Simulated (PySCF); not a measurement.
**Worked example: entropy of an ideal gas**

methane cation (CH4), SMILES C (connectivity only; charge and spin as stated), charge +1, multiplicity 2.

The structure is a flattened D2d minimum at ωB97X-D3(BJ)/def2-TZVPD, not the Jahn–Teller distorted C2v structure known for the cation's ground state. The entropy below holds for the D2d structure only. The spin state was assumed, not searched.

ωB97X-D3(BJ)/def2-TZVPD run with PySCF gives the harmonic wavenumbers 258, 258, 1073, 1311, 1443, 2733, 2832, 2903, 2903 cm⁻¹ and the rotational temperatures 8.6087, 8.6087, 5.3908 K. The molar mass is 16.04 g/mol, the symmetry number 4, the spin multiplicity 2.

Q: Work out the entropy at 298.15 K and 1 atm in the rigid-rotor, harmonic-oscillator model.

A: 
Translation (Sackur–Tetrode at 1 atm): S = R[1.5 ln M + 2.5 ln T − 1.16487] = 143.4 J/(mol K).
Rotation: q = (√π/σ) T^1.5/√(θA θB θC) = 114, S = R[ln q + 3/2] = 51.9 J/(mol K).
Vibration: with u = 1.4388 ν/T, each mode gives R[u/(e^u − 1) − ln(1 − e^−u)]:
```tsv
ν (cm⁻¹)	modes	u	S (J/(mol K))
258	2	1.25	14.02
1073	1	5.18	0.29
1311	1	6.33	0.11
1443	1	6.96	0.06
```
The stiffer modes add less than 0.005 each. Sum 14.5 J/(mol K).
Spin: R ln 2 = 5.8 J/(mol K).
Total 215.5 J/(mol K); the program's own thermochemistry gives 215.5. Translation makes up 67 % and vibration 7 %. Anharmonicity, hindered rotation and orbital degeneracy are left out.
